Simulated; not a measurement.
Nudged elastic band run: H3S2Si

Input:

```yaml
crystal:
  periodic: [false, false, false]
  atoms:
    - { symbol: Si, position_ang: [-0.542083, -0.437201, -1.076272] }
    - { symbol: S, position_ang: [-0.843943, -0.082381, 1.023468] }
    - { symbol: S, position_ang: [1.082282, -0.524537, 1.729676] }
    - { symbol: H, position_ang: [-1.835962, -0.089017, -1.718254] }
    - { symbol: H, position_ang: [0.55725, 0.41397, -1.600868] }
    - { symbol: H, position_ang: [1.582447, 0.719175, 1.642261] }
magnetization:
  spin_polarized: true
  initial_magnetization: 1
basis:
  gaussian: { orbitals: def2-SVP }
hamiltonian:
  xc: { name: BHLYP }
  dispersion: d4
neb:
  order_check: false
  images: 5
  f_tol: 0.05
  max_iterations: 60
  final_atoms:
    - { symbol: Si, position_ang: [-0.20917056, -0.63055356, -1.22394217] }
    - { symbol: S, position_ang: [-0.15781818, 0.53103344, 1.79523638] }
    - { symbol: S, position_ang: [0.32249098, -1.24263551, 0.76505734] }
    - { symbol: H, position_ang: [-1.6421125, -0.26963939, -1.3216971] }
    - { symbol: H, position_ang: [0.64505241, 0.48464244, -1.69821326] }
    - { symbol: H, position_ang: [1.04154885, 1.12716159, 1.6835698] }
  initial_path:
    images:
      - { positions_ang: [[-0.542083, -0.437201, -1.076272], [-0.843943, -0.082381, 1.023468], [1.082282, -0.524537, 1.729676], [-1.835962, -0.089017, -1.718254], [0.55725, 0.41397, -1.600868], [1.582447, 0.719175, 1.642261]] }
      - { positions_ang: [[-0.52691654, -0.41008703, -1.08303987], [-0.68616167, 0.03431969, 1.00065975], [1.14102596, -0.62872131, 1.69613627], [-1.84761438, -0.09846885, -1.63779396], [0.55717, 0.36644866, -1.69278957], [1.36248763, 0.73651782, 1.71683838]] }
      - { positions_ang: [[-0.51175008, -0.38297305, -1.08980773], [-0.52838034, 0.15102038, 0.9778515], [1.19976992, -0.73290562, 1.66259654], [-1.85926676, -0.10792069, -1.55733393], [0.55708999, 0.31892733, -1.78471114], [1.14252827, 0.75386065, 1.79141577]] }
      - { positions_ang: [[-0.49658363, -0.35585908, -1.0965756], [-0.37059901, 0.26772108, 0.95504324], [1.25851388, -0.83708992, 1.62905681], [-1.87091914, -0.11737254, -1.47687389], [0.55700999, 0.27140599, -1.87663271], [0.9225689, 0.77120347, 1.86599315]] }
      - { positions_ang: [[-0.40077927, -0.44742391, -1.13903112], [-0.29967207, 0.35549186, 1.23510762], [0.94650625, -0.97227179, 1.34105699], [-1.79465026, -0.16812816, -1.4251483], [0.58635746, 0.34248481, -1.81715956], [0.96222889, 0.88985618, 1.80518537]] }
      - { positions_ang: [[-0.30497492, -0.53898874, -1.18148664], [-0.22874513, 0.44326265, 1.515172], [0.63449861, -1.10745365, 1.05305716], [-1.71838138, -0.21888377, -1.3734227], [0.61570494, 0.41356362, -1.75768641], [1.00188887, 1.00850888, 1.74437758]] }
      - { positions_ang: [[-0.20917056, -0.63055356, -1.22394217], [-0.15781818, 0.53103344, 1.79523638], [0.32249098, -1.24263551, 0.76505734], [-1.6421125, -0.26963939, -1.3216971], [0.64505241, 0.48464244, -1.69821326], [1.04154885, 1.12716159, 1.6835698]] }
```

Run as:

```bash
$ dft run input.yaml --threads 2 --pin off --max-ram 3072MiB --backend cpu --events-out ev --progress --plain --runs-dir out
```

Output, in part (warnings, iteration lines, the closing report on the highest movable image, with atoms numbered from 0):

```
NEB end point (image 0): max|allowed force component| = 1.171e-2 eV/Å (the criterion of neb.relax_end_points is 1.000e-2)
NEB end point (image 6): max|allowed force component| = 6.842e-3 eV/Å (the criterion of neb.relax_end_points is 1.000e-2)
NEB iter   1: max|band force component| = 8.922e0 eV/Å  barrier→ = 4.3824 eV  barrier← = 4.3486 eV  Δτ_max = 0.2000 Å  (301 SCF iters)
NEB iter   2: max|band force component| = 1.695e0 eV/Å  barrier→ = 2.5162 eV  barrier← = 2.4823 eV  Δτ_max = 0.2000 Å  (185 SCF iters)
NEB iter   3: max|band force component| = 1.246e0 eV/Å  barrier→ = 2.4900 eV  barrier← = 2.4562 eV  Δτ_max = 0.2000 Å  (178 SCF iters)
NEB iter   4: max|band force component| = 1.401e0 eV/Å  barrier→ = 2.3566 eV  barrier← = 2.3228 eV  Δτ_max = 0.0996 Å  (185 SCF iters)
NEB iter   5: max|band force component| = 6.090e-1 eV/Å  barrier→ = 2.1463 eV  barrier← = 2.1125 eV  Δτ_max = 0.0589 Å  (172 SCF iters)
NEB iter   6: max|band force component| = 8.149e-1 eV/Å  barrier→ = 2.0971 eV  barrier← = 2.0633 eV  CI = image 3  Δτ_max = 0.2000 Å  (178 SCF iters)
NEB iter   7: max|band force component| = 1.306e0 eV/Å  barrier→ = 2.3562 eV  barrier← = 2.3224 eV  CI = image 3  Δτ_max = 0.1003 Å  (179 SCF iters)
NEB iter   8: max|band force component| = 5.253e-1 eV/Å  barrier→ = 2.3260 eV  barrier← = 2.2922 eV  CI = image 3  Δτ_max = 0.0821 Å  (167 SCF iters)
NEB iter   9: max|band force component| = 2.850e-1 eV/Å  barrier→ = 2.2895 eV  barrier← = 2.2557 eV  CI = image 3  Δτ_max = 0.0288 Å  (167 SCF iters)
NEB iter  10: max|band force component| = 1.631e-1 eV/Å  barrier→ = 2.2830 eV  barrier← = 2.2492 eV  CI = image 3  Δτ_max = 0.0419 Å  (162 SCF iters)
NEB iter  11: max|band force component| = 6.718e-2 eV/Å  barrier→ = 2.2777 eV  barrier← = 2.2439 eV  CI = image 3  Δτ_max = 0.0155 Å  (169 SCF iters)
NEB iter  12: max|band force component| = 3.532e-2 eV/Å  barrier→ = 2.2769 eV  barrier← = 2.2431 eV  CI = image 3  Δτ_max = 0.0000 Å  (364 SCF iters)
Total energy: -29584.76633039 eV, -1087.2201093671 hartree
Atom 0 at    -0.391654    -0.415281    -0.855497 Å, force    -0.011265    -0.030733     0.001771 eV/Å
Atom 1 at    -0.548517     0.436663     1.178901 Å, force     0.005652     0.016546     0.018015 eV/Å
Atom 2 at     1.189047    -0.988632     1.439279 Å, force     0.015400    -0.008356     0.000057 eV/Å
Atom 3 at    -1.734324    -0.169977    -1.462764 Å, force     0.009428     0.013372    -0.009331 eV/Å
Atom 4 at     0.635140     0.403564    -1.536307 Å, force     0.000951     0.008018    -0.007160 eV/Å
Atom 5 at     0.850298     0.733672     1.236398 Å, force    -0.020166     0.001153    -0.003352 eV/Å
Dipole moment:    -0.184042     0.278921    -0.275674 e Å
```

The forces met the threshold. A vibrational analysis at the climbing image gives one clearly imaginary mode, 1114i cm⁻¹: a first-order saddle point.

Final band (atoms are numbered from 1 in the order of the input):

```csv
image,path coordinate (Å),energy (eV),Si1–S2 (Å),S3–H6 (Å),Si1–S3 (Å)
0,0.00,0.00,2.15,1.34,3.24
1,0.46,0.25,2.14,1.33,2.98
2,0.91,1.32,2.15,1.39,2.87
3,1.37,2.28,2.21,1.77,2.84
4,2.05,1.37,2.33,2.46,2.58
5,2.72,0.31,2.86,2.57,2.21
6,3.40,0.03,3.24,2.64,2.15
```

Time of the run: 100 s on 2 threads of Arm Neoverse V2, on a shared host, peak memory 0.19 GiB.
